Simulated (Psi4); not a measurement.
**U-r2SCAN/def2-TZVP run of BNH2Cl (SMILES N[B]Cl)**

What is the energy change on altering one bond length of BNH2Cl at U-r2SCAN/def2-TZVP? 

The calculation is run with Psi4 1.11.

## (1) The molecule

BNH2Cl: 5 atoms, total charge 0, spin state doublet. SMILES: `N[B]Cl`. Geometry: relaxed at PBE0-D4/def2-TZVP. This is one conformer, not always the lowest.

Bond lengths: N1–B2 1.376 Å, B2–Cl3 1.746 Å, N1–H4 1.005 Å, N1–H5 1.010 Å. Angles: N1–B2–Cl3 124.3°, B2–N1–H4 122.3°, B2–N1–H5 123.4°, H4–N1–H5 114.3°.

## (2) Energy and gradient at U-r2SCAN/def2-TZVP

The input, job.inp:

```
memory 1600 mb

molecule geom {
  0 2
  N
  B 1 r2
  Cl 2 r3 1 a3
  H 1 r4 2 a4 3 d4
  H 1 r5 4 a5 2 d5

  r2 = 1.376407
  r3 = 1.745904
  a3 = 124.34686
  r4 = 1.005235
  a4 = 122.25328
  d4 = 179.98145
  r5 = 1.010444
  a5 = 114.34434
  d5 = 179.99344
  units angstrom
  symmetry c1
}

set globals {
  reference            uks
  puream               true
  e_convergence        1e-09
  d_convergence        1e-08
  scf_type             pk
  dft_radial_points    99
  dft_spherical_points 590
  maxiter              200
}

e, wfn = gradient('r2scan/def2-TZVP', return_wfn=True)
oeprop(wfn, 'LOWDIN_CHARGES', 'DIPOLE', 'MAYER_INDICES', title='R2SCAN')
print_variables()
```

Started as:

```sh
$ psi4 -i job.inp -o job.out -n 1
```

job.out:

```text
[...]
  Running in c1 symmetry.
[...]
  Nuclear repulsion =   77.618070041028588
[...]
  Multiplicity = 2
[...]
  Nalpha       = 16
  Nbeta        = 15
[...]
    Number of basis functions: 111
[...]
   @UKS iter   1:  -540.62218909465457   -2.20998e-02   8.43938e-03 ADIIS/DIIS
[...]
   @UKS iter  13:  -540.98964376718482   -3.13776e-11   8.42007e-09 DIIS
[...]
   @S^2 Observed:                7.551904884E-01
[...]
    Orbital Energies [Eh]
    ---------------------
    Alpha Occupied:
       1A   -101.183797     2A    -14.179871     3A     -9.361485
       4A     -7.103182     5A     -7.098172     6A     -7.097590
       7A     -6.683626     8A     -0.861988     9A     -0.793229
      10A     -0.507219    11A     -0.500510    12A     -0.405642
      13A     -0.334366    14A     -0.313659    15A     -0.276292
      16A     -0.183506
    Alpha Virtual:
      17A     -0.027713    18A      0.032252    19A      0.067822
      20A      0.096611    21A      0.102279    22A      0.145725
      23A      0.152937    24A      0.183893    25A      0.259585
[...]
  @UKS Final Energy:  -540.98964376718482
   => Energetics <=
    Nuclear Repulsion Energy =             77.6180700410285880
    One-Electron Energy =                -898.1863116653652241
    Two-Electron Energy =                 319.5136135459532625
    DFT Exchange-Correlation Energy =     -39.9350156888013927
    Empirical Dispersion Energy =           0.0000000000000000
    VV10 Nonlocal Energy =                  0.0000000000000000
    Total Energy =                       -540.9896437671848162
[...]
  -Total Gradient:
     Atom            X                  Y                   Z
    ------   -----------------  -----------------  -----------------
       1       -0.000000147381    -0.000213330796     0.001523707941
       2        0.000007435558    -0.002390749299    -0.002197127288
       3       -0.000004884146     0.001578437606    -0.000849978634
       4       -0.000005130261    -0.000622037555     0.000881061422
       5        0.000002743635     0.000975043065     0.001099471764
[...]
 Multipole Moments:
 ------------------------------------------------------------------------------------
     Multipole            Electronic (a.u.)      Nuclear  (a.u.)        Total (a.u.)
 ------------------------------------------------------------------------------------
 L = 1.  Multiply by 2.5417464519 to convert [e a0] to [Debye]
 Dipole X            :          0.0000648           -0.0001008           -0.0000360
 Dipole Y            :         -1.1920911            1.3281454            0.1360543
 Dipole Z            :          3.4537990           -4.5033510           -1.0495521
 Magnitude           :                                                    1.0583337
[...]
```

Run time: 44 s. Hardware: 1 thread of Intel Xeon 6975P-C (Granite Rapids), shared host; peak memory 0.62 GiB.

## (3) The distorted shape: the energy at U-r2SCAN/def2-TZVP

The input, job.inp:

```
memory 1600 MB

molecule {
  0 2
  N     -0.404675     0.699090    -0.545010
  B     -0.098400    -0.544600     0.704400
  Cl     1.343200    -1.526200     0.784600
  H     -1.247375     1.246890    -0.561410
  H      0.245125     0.912090    -1.288910
  units angstrom
  symmetry c1
}

set basis def2-TZVP
set reference uks
set puream true
set e_convergence 1e-09
set d_convergence 1e-08
set scf_type pk
set dft_radial_points 99
set dft_spherical_points 590
set maxiter 200

e_tot, wfn = energy("r2scan", return_wfn=True)
oeprop(wfn, "DIPOLE", "MULLIKEN_CHARGES", "MAYER_INDICES")
print_variables()
```

Started as:

```sh
$ psi4 job.inp job.out -n 1
```

job.out:

```text
[...]
  Running in c1 symmetry.
[...]
  Nuclear repulsion =   70.941854707515589
[...]
  Multiplicity = 2
[...]
  Nalpha       = 16
  Nbeta        = 15
[...]
    Number of basis functions: 111
[...]
   @UKS iter   1:  -540.56501731588196   -2.07696e-01   8.18711e-03 DIIS/ADIIS
[...]
   @UKS iter  15:  -540.92356699768823   -2.61480e-12   4.66988e-09 DIIS
[...]
   @S^2 Observed:                7.591338399E-01
[...]
    Orbital Energies [Eh]
    ---------------------
    Alpha Occupied:
       1A   -101.212823     2A    -14.166390     3A     -9.389770
       4A     -7.131616     5A     -7.126610     6A     -7.125786
       7A     -6.749558     8A     -0.823883     9A     -0.793820
      10A     -0.476447    11A     -0.455446    12A     -0.390267
      13A     -0.343538    14A     -0.337656    15A     -0.231276
      16A     -0.212998
    Alpha Virtual:
      17A     -0.082595    18A      0.018409    19A      0.060107
      20A      0.085188    21A      0.109518    22A      0.120938
      23A      0.153863    24A      0.166117    25A      0.176362
[...]
  @UKS Final Energy:  -540.92356699768823
   => Energetics <=
    Nuclear Repulsion Energy =             70.9418547075155885
    One-Electron Energy =                -884.6628474031111864
    Two-Electron Energy =                 312.5812252871350552
    DFT Exchange-Correlation Energy =     -39.7837995892277760
    Empirical Dispersion Energy =           0.0000000000000000
    VV10 Nonlocal Energy =                  0.0000000000000000
    Total Energy =                       -540.9235669976882264
[...]
 Multipole Moments:
 ------------------------------------------------------------------------------------
     Multipole            Electronic (a.u.)      Nuclear  (a.u.)        Total (a.u.)
 ------------------------------------------------------------------------------------
 L = 1.  Multiply by 2.5417464519 to convert [e a0] to [Debye]
 Dipole X            :          2.0552888           -2.0760367           -0.0207479
 Dipole Y            :         -3.6635314            3.9406944            0.2771630
 Dipole Z            :          2.8098693           -3.1242602           -0.3143908
 Magnitude           :                                                    0.4196325
[...]
  Mulliken Charges: (a.u.)
   Center  Symbol    Alpha    Beta     Spin     Total
       1     N     3.80924  3.81491 -0.00567 -0.62414
       2     B     2.84099  1.93070  0.91028  0.22831
       3    CL     8.58049  8.51129  0.06921 -0.09178
       4     H     0.37575  0.37702 -0.00127  0.24724
       5     H     0.39354  0.36609  0.02745  0.24037
   Total alpha = 16.00000, Total beta = 15.00000, Total charge =  0.00000
  Mayer Bond Indices:
  Total Bond Index:
[...]
```

It took 40 s on 1 thread of Intel Xeon 6975P-C (Granite Rapids), shared host; peak memory 0.64 GiB.

## (4) Results

Level: U-r2SCAN/def2-TZVP.

| quantity | value |
| --- | --- |
| first shape: total energy | -540.98964 Eh |
| first shape: dipole moment | 2.69 D |
| first shape: HOMO energy (highest over α and β) | -4.99 eV |
| first shape: LUMO energy (lowest over α and β) | -1.65 eV |
| first shape: ⟨S²⟩ | 0.755 |
| first shape: largest force on an atom | 0.167 eV/Å |
| distorted shape: total energy | -540.92357 Eh |
| distorted shape: dipole moment | 1.07 D |
| distorted shape: HOMO energy (highest over α and β) | -5.80 eV |
| distorted shape: LUMO energy (lowest over α and β) | -2.41 eV |
| distorted shape: ⟨S²⟩ | 0.759 |
| energy change with the N1–B2 bond stretched from 1.376 to 1.789 Å | 1.798 eV |

What this shows: With the N1–B2 bond stretched from 1.376 to 1.789 Å the energy rises by 1.80 eV (41 kcal/mol). The first shape isn't relaxed at this level, so the change isn't measured from a minimum.
